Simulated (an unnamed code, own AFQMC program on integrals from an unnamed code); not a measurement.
Two steps: the unnamed code writes the Fock matrix and Cholesky factors of the valence space, and afqmc projects on them the lowest state that overlaps trial and start.

```yaml
crystal:
  periodic: [false, false, false]
  atoms:
    - {symbol: C, position_ang: [0.033870, -1.356405, 0.520465]}
    - {symbol: C, position_ang: [1.033981, -0.223226, 0.412115]}
    - {symbol: O, position_ang: [0.445047, 1.047647, 0.539566]}
    - {symbol: In, position_ang: [-0.889623, 1.736172, -0.755216]}
    - {symbol: Cl, position_ang: [-1.304426, 0.667475, -2.791392]}
    - {symbol: Cl, position_ang: [-2.020148, 3.702168, -0.255571]}
    - {symbol: H, position_ang: [0.535181, -2.336540, 0.489479]}
    - {symbol: H, position_ang: [-0.682757, -1.330455, -0.319575]}
    - {symbol: H, position_ang: [-0.529322, -1.286878, 1.463796]}
    - {symbol: H, position_ang: [1.773985, -0.301953, 1.229458]}
    - {symbol: H, position_ang: [1.604211, -0.317984, -0.533126]}
basis:
  gaussian: {orbitals: def2-SVP}
magnetization: {spin_polarized: false}
correlation: {method: ccsd_t, electrons: outside_noble_gas, hamiltonian_folder: ham}
```

```sh
$ dft run in.yaml --threads 1 --pin off --events-out ev --progress --plain --max-ram 16896MiB --backend cuda --devices 0, --max-vram 18GiB
```

afqmc runs on the folder ham with

```
--method phaseless --trial hf --walkers 1900 --populations 20 --least-time 40 --time-step 0.005 --steps-per-block 20 --equilibration-blocks 112 --max-blocks 4000 --target-error 0.001800 --factor-cut 1e-05 --seed 222 --taylor-order 6
```

Times are imaginary, in 1/Eh. The walk had a cap of 146 s. With eight or more populations the least sampling time is a fifth of least-time, and the error comes from their spread. Filled inner d shells are frozen with the cores. Core potentials past Kr, no spin–orbit coupling.

Output of the walk:

```
orbitals 107  electrons 18 18  factors 927 of 1338
reference energy -1261.42294119 Eh
CCSD correlation -0.84455785 Eh in 13 cycles, weight of the determinant in the CISD state 0.7533
energy of the start -1261.422941 Eh
 block  time / (1/Eh)  mean weight  energy / Eh
     1     0.100  1.0051  -1261.649405
     2     0.200  1.0063  -1261.817265
     3     0.300  1.0074  -1261.931625
     4     0.400  1.0056  -1262.014487
     5     0.500  1.0045  -1262.072532
     7     0.700  1.0038  -1262.166725
     9     0.900  1.0012  -1262.212180
    15     1.500  1.0011  -1262.281015
    29     2.900  1.0009  -1262.290436
    43     4.300  0.9991  -1262.283569
    57     5.700  0.9996  -1262.285955
    71     7.100  1.0005  -1262.294553
    85     8.500  1.0009  -1262.305227
    99     9.900  1.0005  -1262.292327
   113    11.300  1.0008  -1262.311589
   127    12.700  0.9993  -1262.306004
   134    13.400  1.0001  -1262.318506
   141    14.100  1.0010  -1262.315046
   155    15.500  1.0006  -1262.289471
   169    16.900  1.0000  -1262.309766
   183    18.300  1.0002  -1262.307046
   197    19.700  0.9995  -1262.302611
   211    21.100  0.9996  -1262.300892
   225    22.500  1.0000  -1262.308000
   239    23.900  1.0004  -1262.314654
   253    25.300  1.0004  -1262.292900
   267    26.700  0.9996  -1262.288843
   281    28.100  1.0003  -1262.280898
   288    28.800  0.9998  -1262.299490
error from the spread of 20 populations
energy -1262.301514 +/- 0.001727 Eh
(rows thinned)
```

The run passed its tests (sampling time, drift between the halves within three errors, error under three times the target), which doesn't prove that it has relaxed. The second half of the sampling lies above the first by 2.0 errors of their difference, so the energy may still be moving and its error bar be too small.

Against this walk (error 47.0 meV) on the same determinant: CCSD(T) 335.8 meV higher, the released energy of a separate walk with a CISD trial 245.0 ± 49.0 meV higher, a separate phaseless walk with a CISD trial and standard settings 252.4 ± 47.9 meV higher. The error is statistical and leaves out the bias of the constraint. AFQMC with the constraint released is the surest value here, so the walk's 245 meV below it is most likely the bias of the constraint with this trial, which can have either sign.

Cautions: constraint bias not in the error; no spin-orbit coupling; inner d shell frozen.

The walk took 48 s on 1 × NVIDIA H100 80GB HBM3 with 2 threads of AMD EPYC 7R13 Processor (Zen 3), on a shared host (the card was shared). The log's last line is the phaseless energy.
